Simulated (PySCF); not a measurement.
Donors bound to In(CH3)3. All species are isolated molecules in the gas phase. One relaxed conformer stands for each flexible species; it need not be the lowest. Strings in code marks are SMILES.

These are ωB97X-D3(BJ)/def2-TZVP // B3LYP-D3(BJ)/def2-SVP (PySCF 2.14.0) values and carry that method's errors. All candidates: neutral, multiplicity 1. 

```json
{
  "HOMO": "-10.38 eV",
  "HOMO–LUMO gap": "13.18 eV",
  "dipole_moment": "1.80 D"
}
```

Problem. Name which member has these values.
(A) [In(CH3)3(NCH)]
(B) `S`
(C) `COC`
(D) `N`

Solution. D, `N`. The others give [In(CH3)3(NCH)]: -8.76 eV, 10.29 eV, 5.16 D; `S`: -10.00 eV, 12.69 eV, 1.16 D; `COC`: -9.98 eV, 13.18 eV, 1.23 D
